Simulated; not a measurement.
Reaction (substitution at a C–N bond): `CCNCN` + H₂S → `CCNCS` + NH₃

Calculated with an electronic-structure code (gas phase, PBE0-D4/def2-TZVP geometries, no zero-point term in ΔE). CCSD(T)/CBS is the MP2 limit (def2-TZVPP, def2-QZVPP) plus CCSD(T) − MP2 in def2-TZVPP, frozen cores. This one scheme is used for every species. DFT in def2-TZVPP. B3LYP here is the variant with VWN-RPA as its local correlation; programs differ in this. Each species was taken in one conformer, which may not be the lowest.

`CCNCN`:

Z-matrix (Å, degrees):
```
C
C 1 1.524
H 1 1.093 2 110.8
H 1 1.093 2 111.8 3 -120.0
H 1 1.094 2 110.9 3 119.6
N 2 1.447 1 116.3 3 -177.6
H 2 1.096 1 109.4 3 60.2
H 2 1.094 1 109.3 3 -55.6
C 6 1.441 2 115.6 1 -63.4
H 6 1.014 2 111.5 1 61.9
N 9 1.445 6 107.9 2 -175.6
H 9 1.103 6 106.7 2 -51.9
H 9 1.103 6 114.3 2 65.6
H 11 1.013 9 110.0 6 63.9
H 11 1.011 9 111.2 6 -175.8
```

H₂S:

Z-matrix (Å, degrees):
```
S
H 1 1.341
H 1 1.341 2 92.3
```

`CCNCS`:

Cartesian coordinates in Å:
```
C -0.806 -1.230 1.090
C 0.477 -0.422 0.948
N 0.783 0.071 -0.383
C -0.163 1.018 -0.909
S 0.324 1.617 -2.541
H -0.926 -1.585 2.117
H -0.791 -2.105 0.434
H -1.690 -0.639 0.842
H 1.329 -1.027 1.274
H 0.445 0.443 1.620
H 0.908 -0.692 -1.039
H -1.181 0.631 -1.071
H -0.243 1.856 -0.213
H 1.535 2.063 -2.168
```

NH₃:

Z-matrix (Å, degrees):
```
N
H 1 1.013
H 1 1.013 2 107.1
H 1 1.013 2 107.1 3 -114.5
```

```json
{"level": "PBE-D4", "ΔE (kJ/mol)": "-19.1", "difference from CCSD(T)/CBS": "-1.0"}
{"level": "ωB97M-V", "ΔE (kJ/mol)": "-15.7", "difference from CCSD(T)/CBS": "2.4"}
{"level": "B2PLYP", "ΔE (kJ/mol)": "-15.6", "difference from CCSD(T)/CBS": "2.5"}
{"level": "PBE", "ΔE (kJ/mol)": "-17.4", "difference from CCSD(T)/CBS": "0.7"}
{"level": "PBE0", "ΔE (kJ/mol)": "-15.5", "difference from CCSD(T)/CBS": "2.6"}
{"level": "B3LYP", "ΔE (kJ/mol)": "-13.4", "difference from CCSD(T)/CBS": "4.7"}
{"level": "CCSD/def2-TZVPP", "ΔE (kJ/mol)": "-12.1", "difference from CCSD(T)/CBS": "6.0"}
{"level": "MP2/def2-QZVPP", "ΔE (kJ/mol)": "-21.9", "difference from CCSD(T)/CBS": "-3.8"}
{"level": "HF/CBS(def2)", "ΔE (kJ/mol)": "-6.3", "difference from CCSD(T)/CBS": "11.8"}
{"level": "MP2/CBS(def2)", "ΔE (kJ/mol)": "-23.4", "difference from CCSD(T)/CBS": "-5.3"}
{"level": "CCSD(T)/CBS", "ΔE (kJ/mol)": "-18.1", "difference from CCSD(T)/CBS": "0"}
```

Largest T1 diagnostic among the species: 0.010.

In def2-TZVPP, CCSD(T) changes the Hartree–Fock value by −8.3 kJ/mol (the triples alone add −2.3 kJ/mol) and MP2 changes it by −13.6 kJ/mol.

CCSD(T)/CBS has its own doubt, a few kJ/mol and more with outer-core shells, so smaller differences from it don't rank the levels.

Wall times of runs on species here (3 to 15 atoms): B97M-V/def2-TZVPP single point (2 runs), 0.55 to 1.2 s each on 2 threads; PBE-D4/def2-TZVPP single point (4 runs), 0.2 to 3.4 s each on 2 to 4 threads; PBE0-D4/def2-TZVP vibrational analysis (2 runs), 2.9 to 7.5 s each on 2 threads; CCSD(T)/def2-QZVPP single point (2 runs), 8 to 10 s each on 2 threads; PBE0-D4/def2-TZVP relaxation (4 runs), 0.6 to 35 s each on 2 to 4 threads; CCSD(T)/def2-TZVPP single point (4 runs), 0.3 s to 14 min each on 2 to 4 threads. They ran on various AMD EPYC and Arm Neoverse processors (where recorded). Some hosts were shared with other jobs. The program was a development build.
